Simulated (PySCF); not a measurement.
# C₄H₄FP: magnetic properties

Wanted: magnetic properties for C₄H₄FP (`C#C/P=C(\C)F`).

Programs: PySCF 2.14.0, with routines of our own; each step states its level. All values are computed. Atoms count from 0.

## Step 1: The system as given

10 atoms, charge 0, multiplicity 1; geometry from: GFN2-xTB.

## Step 2: Magnetic properties: GIAO PBE0/pcSseg-1

Job settings and geometry (Å):

```
{"job": {"kind": "mag", "xc": "PBE0", "basis": "pcSseg-1", "isotopologues": 2}, "charge": 0, "multiplicity": 1}
C      2.555015     0.351533     0.351057
C      1.594836     0.099009    -0.330030
P      0.373205    -0.288438    -1.534006
C     -0.980891    -0.276711    -0.530118
C     -1.140658    -0.023515     0.924852
F     -2.162459    -0.548479    -1.142332
H      3.351544     0.576984     0.998993
H     -0.178401     0.189973     1.380224
H     -1.587958    -0.895393     1.405279
H     -1.815351     0.819691     1.082317
```

Method: GIAO PBE0/pcSseg-1 magnetisability, rotational g tensor and spin-rotation constants, non-relativistic, gas phase.

Launch:

```
$ OMP_NUM_THREADS=1 python excited_run.py task.json out
```

One launch serves the whole session: the jobs run in the order shown.

Log:

```text
coarse grid: 9536 points
cycle   1  E = -595.3638979091  dE =  7.575e-01  |g| = 5.401e-01  |ddm| = 3.087e+00
cycle   2  E = -595.2980919361  dE =  6.581e-02  |g| = 7.781e-01  |ddm| = 1.024e+00
cycle   3  E = -595.4180411117  dE = -1.199e-01  |g| = 1.539e-01  |ddm| = 6.565e-01
cycle   4  E = -595.4239104110  dE = -5.869e-03  |g| = 6.395e-02  |ddm| = 2.099e-01
cycle   5  E = -595.4249737357  dE = -1.063e-03  |g| = 1.631e-02  |ddm| = 7.089e-02
cycle   6  E = -595.4250173318  dE = -4.360e-05  |g| = 6.188e-03  |ddm| = 1.595e-02
cycle   7  E = -595.4250266122  dE = -9.280e-06  |g| = 2.627e-03  |ddm| = 7.385e-03
final grid: 89856 points
cycle   8  E = -595.4697430311  dE = -1.563e-05  |g| = 9.903e-03  |ddm| = 3.172e-02
cycle   9  E = -595.4696664457  dE =  7.659e-05  |g| = 1.929e-02  |ddm| = 2.463e-02
cycle  10  E = -595.4697684721  dE = -1.020e-04  |g| = 2.180e-03  |ddm| = 1.763e-02
cycle  11  E = -595.4697696948  dE = -1.223e-06  |g| = 3.272e-04  |ddm| = 2.162e-03
cycle  12  E = -595.4697697070  dE = -1.224e-08  |g| = 2.066e-04  |ddm| = 5.276e-04
cycle  13  E = -595.4697697155  dE = -8.490e-09  |g| = 6.334e-05  |ddm| = 1.918e-04
cycle  14  E = -595.4697697165  dE = -1.001e-09  |g| = 2.209e-05  |ddm| = 6.884e-05
cycle  15  E = -595.4697697166  dE = -1.171e-10  |g| = 3.671e-06  |ddm| = 2.796e-05
converged SCF energy = -595.4697697166

Magnetisability tensor (1e-30 J/T^2)
     -915.91       10.40        6.81
       10.40     -980.89       11.43
        6.81       11.43     -928.99
isotropic -941.93   principal values    -984.44   -931.21   -910.14
isotropic susceptibility -56.724 1e-6 cm^3/mol

Inertial axes            a          b          c
rot. const./GHz      5.8599     1.9664     1.4859
chi total           -54.928    -55.961    -59.284
chi diamagnetic    -286.505   -646.394   -843.640
chi paramagnetic    231.578    590.433    784.355
quadrupole/D A        2.685      0.734     -3.419
g nuclear            0.5859     0.5302     0.5400
g electronic        -0.6375    -0.5454    -0.5475
g total             -0.0516    -0.0153    -0.0075

Spin-rotation constants (kHz, H = +C I.J)
atom  isotope        aa         bb         cc
  2    31P       13.969      3.628      1.924
  5    19F       12.395      4.480      0.514
  6     1H        0.052     -0.160     -0.172
  7     1H        0.156     -0.139     -0.165
  8     1H       -0.498     -0.157     -0.036
  9     1H       -0.497     -0.157     -0.036
  0    13C*       1.188      0.557      0.538
  1    13C*       0.400      0.590      0.554
  3    13C*       3.911      1.082      0.417
  4    13C*       1.041      0.261      0.231
* in the singly substituted isotopologue

Isotopologues: g along a, b, c
2H    at 6,7,8,9           -0.0447    -0.0143    -0.0071
13C   at 0                 -0.0515    -0.0149    -0.0074
```

It took 9 s on 1 thread of Intel Xeon 6975P-C, shared host; peak memory 0.59 GiB.

In short:

| quantity | value |
| --- | --- |
| magnetisability | -942·10⁻³⁰ J/T² |
| molar susceptibility | -56.7·10⁻⁶ cm³/mol |
| rotational g (a, b, c) | -0.0516, -0.0153, -0.0075 |

## Step 3: Magnetic properties: GIAO wB97X-D/pcseg-1

Settings changed since step 2:

```diff
@@ -1,4 +1,4 @@
-{"job": {"kind": "mag", "xc": "PBE0", "basis": "pcSseg-1", "isotopologues": 2}, "charge": 0, "multiplicity": 1}
+{"job": {"kind": "mag", "xc": "wB97X-D", "basis": "pcseg-1", "scf": {"max_cycle": 69}}, "charge": 0, "multiplicity": 1}
 C      2.555015     0.351533     0.351057
-C      1.594836     0.099009    -0.330030
+C      2.458997     0.326281     0.282948
 P      0.373205    -0.288438    -1.534006
```

Level: GIAO wB97X-D/pcseg-1 magnetisability, rotational g tensor and spin-rotation constants, non-relativistic, gas phase.

Log:

```text
final grid: 89856 points
cycle   1  E = -503.6927110325  dE =  2.926e+01  |g| = 1.057e+00  |ddm| = 4.709e+02
cycle   2  E = -503.7338147070  dE = -4.110e-02  |g| = 6.673e-01  |ddm| = 1.330e+02
cycle   3  E = -503.8042811076  dE = -7.047e-02  |g| = 3.125e-01  |ddm| = 4.501e+01
cycle   4  E = -503.8264673740  dE = -2.219e-02  |g| = 3.608e-02  |ddm| = 1.329e+01
cycle   5  E = -503.8268505367  dE = -3.832e-04  |g| = 1.258e-02  |ddm| = 5.086e+00
cycle   6  E = -503.8268929956  dE = -4.246e-05  |g| = 6.272e-03  |ddm| = 1.349e+00
cycle   7  E = -503.8269045803  dE = -1.158e-05  |g| = 1.066e-03  |ddm| = 4.810e-01
cycle   8  E = -503.8269058644  dE = -1.284e-06  |g| = 4.706e-04  |ddm| = 3.934e-01
cycle   9  E = -503.8269059822  dE = -1.179e-07  |g| = 1.228e-04  |ddm| = 1.012e-01
cycle  10  E = -503.8269059910  dE = -8.811e-09  |g| = 4.165e-05  |ddm| = 8.904e-03
cycle  11  E = -503.8269059920  dE = -9.780e-10  |g| = 9.496e-06  |ddm| = 4.500e-03
converged SCF energy = -503.8269059920

Magnetisability tensor (1e-30 J/T^2)
     -746.11       -4.99      -50.12
       -4.99     -783.35      -24.96
      -50.12      -24.96     -876.27
isotropic -801.91   principal values    -898.85   -778.05   -728.83
isotropic susceptibility -48.292 1e-6 cm^3/mol

Inertial axes            a          b          c
rot. const./GHz      5.7625     1.6446     1.2896
chi total           -46.803    -51.218    -46.855
chi diamagnetic    -289.999   -744.984   -949.295
chi paramagnetic    243.197    693.765    902.440
quadrupole/D A        8.283     -6.532     -1.751
g nuclear            0.5811     0.5241     0.5331
g electronic        -0.6584    -0.5360    -0.5467
g total             -0.0773    -0.0119    -0.0137

Spin-rotation constants (kHz, H = +C I.J)
atom  isotope        aa         bb         cc
  2    31P       18.596      3.820      1.682
  5    19F        9.178      4.538      0.752
  6     1H       -0.169     -0.234     -0.231
  7     1H        0.250     -0.183     -0.157
  8     1H       -0.483     -0.137     -0.008
  9     1H       -0.482     -0.137     -0.009
  0    13C*      -0.101     -0.538     -0.496
  1    13C*      -0.105     -0.578     -0.542
  3    13C*       3.619      0.752      0.356
  4    13C*       0.896      0.179      0.278
* in the singly substituted isotopologue
```

It took 8.5 s on 1 thread of Intel Xeon 6975P-C, shared host; peak memory 0.56 GiB.

The run ended normally, but its values are not to be used for the molecule: one atom of the first bond was moved so that the bond is 0.1 times as long.

## Step 4: Results

```
                                           quantity                               value
       magnetisability (step 2, GIAO PBE0/pcSseg-1)                     -942·10⁻³⁰ J/T²
  molar susceptibility (step 2, GIAO PBE0/pcSseg-1)                  -56.7·10⁻⁶ cm³/mol
rotational g (a, b, c) (step 2, GIAO PBE0/pcSseg-1)           -0.0516, -0.0153, -0.0075
                                               runs  0 failed, 1 ended on unsound input
```

**Reading.** The values above hold for this geometry and these levels alone. Vibrational averaging and real surroundings are missing from these values.
